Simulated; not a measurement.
Reaction (hydrogenolysis of a C–N bond): `NC/C=C\F` + H₂ → `C/C=C\F` + NH₃

Program: an electronic-structure code. Geometries: PBE0-D4/def2-TZVP. ΔE: electronic, gas phase. CBS: MP2 limit from def2 TZ/QZ plus the TZ coupled-cluster correction, frozen cores. This one scheme is used for every species. Double bonds are as drawn, so ΔE can hold a change between cis and trans. Functionals use def2-TZVPP. B3LYP here is the variant with VWN-RPA as its local correlation; programs differ in this. One conformer a species, not always the lowest.

Task: Is it downhill or uphill in electronic energy at CCSD(T)/CBS, and by how much? (An estimate is asked.)

Result: the program gave: Downhill: ΔE = -99.1 kJ/mol.

Task: What do these levels give: B3LYP-D4, ωB97X-V, B3LYP, HF/CBS(def2), MP2/CBS(def2), CCSD/CBS(def2)? (Best estimate.)

Result: The calculation gave: B3LYP-D4 -98.1, ωB97X-V -96.2, B3LYP -104.5, HF/CBS(def2) -110.5, MP2/CBS(def2) -98.2, CCSD/CBS(def2) -102.4 kJ/mol.

Largest T1 diagnostic among the species: 0.011.

The D4 term adds +6.4 kJ/mol with B3LYP and +3.5 kJ/mol with PBE0; it sums over pairs of atoms, weighted by their polarisabilities, and B3LYP, whose exchange is more repulsive, gets the larger term. In def2-TZVPP, CCSD(T) changes the Hartree–Fock value by +11.9 kJ/mol (the triples alone add +3.3 kJ/mol) and MP2 changes it by +12.8 kJ/mol.

Wall-clock times of runs on species here (2 to 11 atoms): PBE0-D4/def2-TZVPP single point (4 runs), 0.05 to 2.6 s each; CCSD(T)/def2-TZVPP single point (4 runs), 0.1 s to 2.2 min each. They ran on 2 to 4 threads of AMD EPYC 7R13 or Arm Neoverse V2 (where recorded). Some hosts were shared, and the program was a development build.
